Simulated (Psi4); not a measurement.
# PH2 (SMILES [PH2]): UCAM-B3LYP/def2-TZVPD (sweep point 8)

What is the vertical ionisation energy of PH2 at UCAM-B3LYP/def2-TZVPD (sweep point 8)? 

The results are computed with Psi4 1.11.

2 further runs of the same task are left out: 2 set aside as unsound or not needed.

**1. The molecule**

The species is PH2 (3 atoms), meant as a doublet with charge 0. SMILES: `[PH2]`. The shape is that of a GFN2-xTB optimisation.

Bond lengths: P1–H2 1.392 Å, P1–H3 1.392 Å. Angles: H2–P1–H3 91.4°.

**2. A single-point energy at UCAM-B3LYP/def2-TZVPD (sweep point 8)**

Contents of h2p.py:

```python
import psi4

psi4.set_memory(1600000000)
psi4.set_num_threads(1)
psi4.set_output_file('output.dat', False)

mol = psi4.geometry("""
0 2
P      0.514470    -0.302750     0.252680
H      0.111510     1.027360     0.172420
H     -0.625980    -0.724620    -0.425100
units angstrom
symmetry c1
""")

psi4.set_options({
    'reference': 'uks',
    'puream': True,
    'scf_type': 'pk',
    'dft_radial_points': 99,
    'dft_spherical_points': 590,
    'maxiter': 150,
})

E, wfn = psi4.energy("cam-b3lyp/def2-TZVPD", return_wfn=True)
print('E =', round(E, 9))
```

The run is started by

```
$ python h2p.py
```

output.dat:

```text
[...]
  Running in c1 symmetry.
[...]
  Nuclear repulsion =   11.669271134122123
[...]
  Multiplicity = 2
[...]
  Nalpha       = 9
  Nbeta        = 8
[...]
    Number of basis functions: 61
[...]
   @UKS iter   1:  -342.49243976797703   -3.50377e-01   5.40242e-03 DIIS/ADIIS
[...]
   @UKS iter   7:  -342.51976990855252   -5.68282e-08   5.67810e-07 DIIS
[...]
   @S^2 Observed:                7.556124675E-01
[...]
    Orbital Energies [Eh]
    ---------------------
    Alpha Occupied:
       1A    -77.141849     2A     -6.629767     3A     -4.796850
       4A     -4.789722     5A     -4.786483     6A     -0.722889
       7A     -0.456308     8A     -0.373063     9A     -0.310172
    Alpha Virtual:
      10A      0.036344    11A      0.062610    12A      0.113111
      13A      0.137774    14A      0.138350    15A      0.139241
      16A      0.142210    17A      0.162245    18A      0.225323
      19A      0.234425    20A      0.245727    21A      0.288347
      22A      0.298226    23A      0.301250    24A      0.372501
      25A      0.416930    26A      0.434209    27A      0.441939
[...]
  @UKS Final Energy:  -342.51976990855252
   => Energetics <=
    Nuclear Repulsion Energy =             11.6692711341221234
    One-Electron Energy =                -496.1948305257628817
    Two-Electron Energy =                 160.1895390288323995
    DFT Exchange-Correlation Energy =     -18.1837495457441634
    Empirical Dispersion Energy =           0.0000000000000000
    VV10 Nonlocal Energy =                  0.0000000000000000
    Total Energy =                       -342.5197699085524619
[...]
 Multipole Moments:
 ------------------------------------------------------------------------------------
     Multipole            Electronic (a.u.)      Nuclear  (a.u.)        Total (a.u.)
 ------------------------------------------------------------------------------------
 L = 1.  Multiply by 2.5417464519 to convert [e a0] to [Debye]
 Dipole X            :          1.3490358           -1.5599025           -0.2108667
 Dipole Y            :         -0.7165948            0.8286003            0.1120054
 Dipole Z            :         -0.0000000            0.0000000           -0.0000000
 Magnitude           :                                                    0.2387676
[...]
```

Standard output:

```text
E = -342.519769909
```

Wall time 7.2 s (1 thread of Intel Xeon Platinum 8488C (Sapphire Rapids), shared host); peak memory 0.54 GiB.

**3. The singlet cation**

Contents of h2p.py:

```python
import psi4

psi4.set_memory('1600 MB')
psi4.set_num_threads(1)
psi4.core.set_output_file('psi4.out', False)

molecule = psi4.geometry("""
1 1
P      0.514470    -0.302750     0.252680
H      0.111510     1.027360     0.172420
H     -0.625980    -0.724620    -0.425100
units angstrom
symmetry c1
""")

psi4.set_options({
    'puream': True,
    'scf_type': 'pk',
    'dft_radial_points': 99,
    'dft_spherical_points': 590,
})

result, w = psi4.energy('cam-b3lyp/def2-TZVPD', return_wfn=True)
print('E =', round(result, 9))
```

The run is started by

```
$ python h2p.py
```

psi4.out:

```text
[...]
  Running in c1 symmetry.
[...]
  Nuclear repulsion =   11.669271134122123
[...]
  Multiplicity = 1
[...]
  Nalpha       = 8
  Nbeta        = 8
[...]
    Number of basis functions: 61
[...]
   @RKS iter   1:  -342.14251752594350   -4.54309e-04   3.90251e-03 ADIIS/DIIS
[...]
   @RKS iter   6:  -342.15464195048463   -1.04748e-07   5.41326e-07 DIIS
[...]
    Orbital Energies [Eh]
    ---------------------
    Doubly Occupied:
       1A    -77.525329     2A     -7.005430     3A     -5.175876
       4A     -5.162414     5A     -5.159014     6A     -1.029444
       7A     -0.759747     8A     -0.676486
[...]
  @RKS Final Energy:  -342.15464195048463
   => Energetics <=
    Nuclear Repulsion Energy =             11.6692711341221234
    One-Electron Energy =                -490.2064032261321245
    Two-Electron Energy =                 154.3918367028881278
    DFT Exchange-Correlation Energy =     -18.0093465613627259
    Empirical Dispersion Energy =           0.0000000000000000
    VV10 Nonlocal Energy =                  0.0000000000000000
    Total Energy =                       -342.1546419504846313
[...]
 Multipole Moments:
 ------------------------------------------------------------------------------------
     Multipole            Electronic (a.u.)      Nuclear  (a.u.)        Total (a.u.)
 ------------------------------------------------------------------------------------
 L = 1.  Multiply by 2.5417464519 to convert [e a0] to [Debye]
 Dipole X            :          1.1763178           -1.5599025           -0.3835847
 Dipole Y            :         -0.6248461            0.8286003            0.2037542
 Dipole Z            :         -0.0000000            0.0000000           -0.0000000
 Magnitude           :                                                    0.4343420
[...]
```

On the terminal:

```text
E = -342.15464195
```

Run time: 5.4 s. Hardware: 1 thread of Intel Xeon Platinum 8488C (Sapphire Rapids), shared host; peak memory 0.55 GiB.

**4. What came out**

Level: UCAM-B3LYP/def2-TZVPD (sweep point 8).

| quantity | value |
| --- | --- |
| doublet PH2: total energy | -342.51977 Eh |
| doublet PH2: dipole moment | 0.61 D |
| doublet PH2: HOMO energy (highest over α and β) | -8.44 eV |
| doublet PH2: LUMO energy (lowest over α and β) | -2.06 eV |
| doublet PH2: ⟨S²⟩ | 0.756 |
| singlet cation: total energy | -342.15464 Eh |
| singlet cation: HOMO energy | -18.41 eV |
| singlet cation: LUMO energy | -11.41 eV |
| singlet cation: HOMO–LUMO gap | 7.00 eV |
| vertical ionisation energy (to the singlet cation) | 9.936 eV |

**Reading.** Removing an electron at fixed nuclei costs 9.94 eV (959 kJ/mol). Only the singlet of the ionised species was computed; a triplet could lie lower.
